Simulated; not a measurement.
Geometry (Å), basis def2-TZVP:
```xyz
4

C     -0.74775    -0.19165     0.23583
C      0.51274    -0.37404     0.45587
H     -1.15293     0.47075    -0.53625
H      1.31688     0.11351    -0.10518
```

Output of a run of the program:

```
WARN dft: RAYON_NUM_THREADS=1 ignored (pool sized by the plan → 1); use --threads N
Functional definition: B3LYP
integrals: 0.01 GiB planned
448 factors; their error is unknown
mean field: 0.17 GiB planned
mean field evaluation 1: about -2098.3166 eV, gradient 2.5e1 eV
mean field evaluation 2: about -2098.4394 eV, gradient 2.4e1 eV
mean field evaluation 4: about -2101.3929 eV, gradient 4.2e-1 eV
mean field evaluation 8: about -2101.3910 eV, gradient 6.8e-3 eV
mean field evaluation 16: about -2101.3910 eV, gradient 5.6e-5 eV
mean field -2101.39095348 eV, -77.2246931666 hartree, gradient 2.8e-6 eV, S^2 2.002835; 2 other end points of the search recorded, 0 dependent functions left out
the calculation of the forces begins
reference -2101.39114854 eV, -77.2247003347 hartree; 8, 6 occupied and 66, 68 virtual orbitals, 448 factors
relax step   1: F+E_penalty+E_count = -2101.45477208 eV  Δ(F+E_penalty+E_count) = +0.000e0 eV  max|allowed force component| = 1.901e0 eV/Å  Δτ_max = 0.0000 Å  (45 SCF iters, accepted)
these checks for a lower state are left out or cut short: starts, cluster_reference, orbital_swaps, neighbouring_geometries, increment
integrals: 0.01 GiB planned
448 factors; their error is unknown
mean field: 0.17 GiB planned
mean field evaluation 32: about -2101.4315 eV, gradient 1.5e-5 eV
mean field -2101.43151726 eV, -77.2261838580 hartree, gradient 1.6e-5 eV, S^2 2.002850; 0 other end points of the search recorded, 0 dependent functions left out
the calculation of the forces begins
reference -2101.43171244 eV, -77.2261910305 hartree; 8, 6 occupied and 66, 68 virtual orbitals, 448 factors
relax step   2: F+E_penalty+E_count = -2101.49510212 eV  Δ(F+E_penalty+E_count) = -4.033e-2 eV  max|allowed force component| = 3.482e-1 eV/Å  Δτ_max = 0.0368 Å  (37 SCF iters, accepted)
these checks for a lower state are left out or cut short: starts, cluster_reference, orbital_swaps, neighbouring_geometries, increment
integrals: 0.01 GiB planned
448 factors; their error is unknown
mean field: 0.17 GiB planned
mean field -2101.43852853 eV, -77.2264415171 hartree, gradient 1.3e-5 eV, S^2 2.002847; 0 other end points of the search recorded, 0 dependent functions left out
the calculation of the forces begins
reference -2101.43872475 eV, -77.2264487282 hartree; 8, 6 occupied and 66, 68 virtual orbitals, 448 factors
relax step   3: F+E_penalty+E_count = -2101.50193939 eV  Δ(F+E_penalty+E_count) = -6.837e-3 eV  max|allowed force component| = 1.158e-1 eV/Å  Δτ_max = 0.0300 Å  (34 SCF iters, accepted)
these checks for a lower state are left out or cut short: starts, cluster_reference, orbital_swaps, neighbouring_geometries, increment
integrals: 0.01 GiB planned
448 factors; their error is unknown
mean field: 0.17 GiB planned
mean field -2101.43965463 eV, -77.2264829007 hartree, gradient 1.2e-5 eV, S^2 2.002838; 0 other end points of the search recorded, 0 dependent functions left out
the calculation of the forces begins
reference -2101.43985176 eV, -77.2264901451 hartree; 8, 6 occupied and 66, 68 virtual orbitals, 448 factors
relax step   4: F+E_penalty+E_count = -2101.50298809 eV  Δ(F+E_penalty+E_count) = -1.049e-3 eV  max|allowed force component| = 2.249e-2 eV/Å  Δτ_max = 0.0157 Å  (35 SCF iters, accepted)
these checks for a lower state are left out or cut short: starts, cluster_reference, orbital_swaps, neighbouring_geometries, increment
integrals: 0.01 GiB planned
448 factors; their error is unknown
mean field: 0.17 GiB planned
mean field -2101.43965890 eV, -77.2264830576 hartree, gradient 7.0e-6 eV, S^2 2.002838; 0 other end points of the search recorded, 0 dependent functions left out
the calculation of the forces begins
reference -2101.43985605 eV, -77.2264903028 hartree; 8, 6 occupied and 66, 68 virtual orbitals, 448 factors
relax step   5: F+E_penalty+E_count = -2101.50299415 eV  Δ(F+E_penalty+E_count) = -6.058e-6 eV  max|allowed force component| = 4.741e-4 eV/Å  Δτ_max = 0.0004 Å  (37 SCF iters, accepted)
integrals: 0.01 GiB planned
448 factors; their error is unknown
mean field: 0.17 GiB planned
mean field evaluation 64: about -2101.4332 eV, gradient 1.3e0 eV
mean field -2101.43965890 eV, -77.2264830576 hartree, gradient 7.1e-6 eV, S^2 2.002838; 3 other end points of the search recorded, 0 dependent functions left out
the calculation of the forces begins
reference -2101.43985605 eV, -77.2264903028 hartree; 8, 6 occupied and 66, 68 virtual orbitals, 448 factors
Total energy: -2101.50319130 eV, -77.2288178303 hartree
Atom 0 at    -0.757581    -0.173692     0.214940 Å, force     0.000356    -0.000443     0.000077 eV/Å
Atom 1 at     0.533472    -0.360491     0.440240 Å, force    -0.000474     0.000136     0.000280 eV/Å
Atom 2 at    -1.234541     0.466011    -0.531298 Å, force    -0.000119     0.000290    -0.000121 eV/Å
Atom 3 at     1.387590     0.086744    -0.073612 Å, force     0.000237     0.000018    -0.000236 eV/Å
Dipole moment:     0.055912     0.161133    -0.186801 e Å
```

Task: Write an input that produces this run.

Result: One answer among several that fit: 
Input:
```yaml
crystal:
  periodic: [false, false, false]
  atoms:
    - {symbol: C, position_ang: [-0.74774966, -0.19164855, 0.23582737]}
    - {symbol: C, position_ang: [0.51273933, -0.37403698, 0.45587360]}
    - {symbol: H, position_ang: [-1.15293160, 0.47075018, -0.53625352]}
    - {symbol: H, position_ang: [1.31688227, 0.11350800, -0.10517754]}
basis:
  gaussian:
    orbitals: def2-TZVP
hamiltonian:
  xc: b3lyp
  dispersion: d3bj
magnetization: {spin_polarized: true, initial_magnetization: 2}
relax: {f_tol: 0.002, max_steps: 150}
```
